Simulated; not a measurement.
Saddle point of CH6N2O2, singlet (CH₄N₂O ([NH][C]([NH2])[OH]) + H₂O → CH₄N₂O ([NH][C]([NH2])[OH]) + H₂O; bonds formed: H1–O7, N5–H6; bonds broken: H1–N2, H6–O7), PBE0-D4/def2-TZVP structure:

| atom | x (Å) | y (Å) | z (Å) |
| --- | --- | --- | --- |
| H1 | -0.2960 | -1.3408 | 0.3390 |
| N2 | -0.5108 | -0.8152 | -0.7184 |
| C3 | -0.1586 | 0.4376 | -0.6186 |
| O4 | -0.3856 | 1.2449 | -1.6648 |
| N5 | 0.4101 | 0.8529 | 0.4956 |
| H6 | 0.3909 | -0.0618 | 1.2591 |
| O7 | 0.0821 | -1.3028 | 1.5900 |
| H8 | -0.9017 | -1.1236 | -1.5914 |
| H9 | 0.0066 | 2.1083 | -1.5027 |
| H10 | 0.5003 | 1.8390 | 0.6665 |
| H11 | 0.8625 | -1.8384 | 1.7457 |

Energies are electronic, without zero-point energy. Barriers and step energies count from the start structure reached by relaxing down the imaginary mode; all methods use the PBE0-D4 structures, on which another method's saddle can fall below an end. Computed with an electronic-structure code (basis: def2-TZVPP, with def2-QZVPP for the basis limit); correlated methods freeze the cores. B3LYP uses VWN-RPA correlation. Extrapolation: Hartree–Fock as exp(−7.88 √X), correlation as X^−2.97.

| method | barrier (eV) | step energy (eV) |
| --- | --- | --- |
| SPW92 | 0.249 | 0.055 |
| PBE-D4 | ? | 0.047 |
| BLYP-D4 | 0.704 | 0.048 |
| r2SCAN-D4 | 0.653 | 0.058 |
| B97M-V | ? | 0.052 |
| PBE0-D4 | 0.714 | 0.056 |
| B3LYP-D4 | 0.798 | 0.056 |
| r2SCAN0-D4 | ? | 0.064 |
| BHLYP-D4 | 0.969 | 0.065 |
| CAM-B3LYP-D4 | 0.794 | 0.061 |
| wB97X-V | 0.842 | 0.056 |
| wB97M-V | 0.864 | 0.053 |
| B2PLYP | 0.840 | 0.054 |
| PBE-QIDH | 0.810 | 0.058 |
| RPA on PBE | 0.892 | 0.032 |
| HF | 1.387 | 0.073 |
| MP2 | 0.821 | 0.049 |
| CCSD | 0.989 | 0.040 |
| CCSD(T) | 0.903 | 0.036 |

(1) Fill in the withheld barriers. (An estimate is asked for; the value comes from the calculation.)

The T1 diagnostic stays at or below 0.014.

## Answers

(1) The calculation gives: PBE-D4 0.575; r2SCAN0-D4 0.758; B97M-V 0.904 eV. Each is the energy of the saddle less that of the start structure, by the same method.

For comparison, the barrier by CCSD(T) at an estimated basis limit (MP2 extrapolated from triple and quadruple zeta, plus CCSD(T) − MP2 in triple zeta) is 0.890 eV.

Labels in which every atom is bracketed show which atoms are joined, not bond orders.

For scale, one of the runs: CCSD(T)/def2-TZVPP, 239 basis functions, launched by `dft run in.yaml --threads 4 --pin off --events-out ev --progress --plain --max-ram 9574MiB`. Hardware: 4 CPU threads of a Oxide Virtual Turin-like, shared host. Wall time 2.4 min; peak host memory 5 GiB.
